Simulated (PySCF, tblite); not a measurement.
Isomers of C4H6Cl2. Level: GFN2-xTB in tblite, geometry and Hessian alike; calculated harmonic values, unscaled, isolated species. The method is semi-empirical: single wavenumbers can be off by several per cent or more. One conformer each.

Electronic energies: PBE0/pcSseg-1 single points on the GFN2-xTB geometries (PySCF, gas phase).

| SMILES | electronic energy, lowest = 0 (kcal/mol) |
| --- | --- |
| C/C=C(/Cl)CCl | 2.4 |
| C/C(=C/Cl)CCl | 0.0 |
| ClC(Cl)C1CC1 | 6.6 |
| ClC[C@@H]1C[C@@H]1Cl | 6.1 |
| C=C(Cl)CCCl | 1.3 |

Task: How do GFN2-xTB zero-point energies change the relative energies?

Result: 
| SMILES | ZPE (kcal/mol) | of it from modes above 1550 cm⁻¹ | electronic (kcal/mol) | with ZPE, lowest = 0 (kcal/mol) | lowest mode (cm⁻¹) | rings |
| --- | --- | --- | --- | --- | --- | --- |
| C/C(=C/Cl)CCl | 55.3 | 28.4 | 0.0 | 0.0 | 40 | 0 |
| C=C(Cl)CCCl | 55.4 | 28.5 | 1.3 | 1.4 | 39 | 0 |
| C/C=C(/Cl)CCl | 55.1 | 28.4 | 2.4 | 2.3 | 37 | 0 |
| ClC[C@@H]1C[C@@H]1Cl | 56.1 | 26.1 | 6.1 | 7.0 | 56 | 1 |
| ClC(Cl)C1CC1 | 56.1 | 26.4 | 6.6 | 7.5 | 57 | 1 |

The zero-point energies span 1.0 kcal/mol, from `C/C=C(/Cl)CCl` to `ClC[C@@H]1C[C@@H]1Cl`. The order is unchanged.

Task: And how do the electronic energies of GFN2-xTB itself compare?

Result: `C/C(=C/Cl)CCl` 0.0; `C=C(Cl)CCCl` 2.1; `C/C=C(/Cl)CCl` 1.0; `ClC[C@@H]1C[C@@H]1Cl` 2.2; `ClC(Cl)C1CC1` 2.3 kcal/mol, lowest = 0. Against the energies above, taken from the same isomer `C/C(=C/Cl)CCl`, the largest difference is 4.3 kcal/mol.

Task: What do entropy and thermal enthalpy add at 298.15 K and 1 bar (rigid rotor, harmonic oscillator, one conformer each)?

Result: 
```
              SMILES  point group  symmetry number  S (cal/(mol K))  H − H(0) (kcal/mol)  ZPE + H − H(0) − TS (kcal/mol)
       C/C(=C/Cl)CCl           C1                1             87.4                 5.23                            34.4
         C=C(Cl)CCCl           C1                1             86.4                 5.03                            34.7
       C/C=C(/Cl)CCl           C1                1             89.3                 5.36                            33.9
ClC[C@@H]1C[C@@H]1Cl           C1                1             83.5                 4.71                            36.0
        ClC(Cl)C1CC1           Cs                1             83.4                 4.76                            36.0
```

Wall time of the runs with 12 atoms in the input, where recorded: PBE0/pcSseg-1 NMR shielding in PySCF (5 runs), 17 to 35 s each. They ran on one thread of various Intel Xeon processors (where recorded). The times give a sense of scale. Some hosts were shared, so the times are rough.
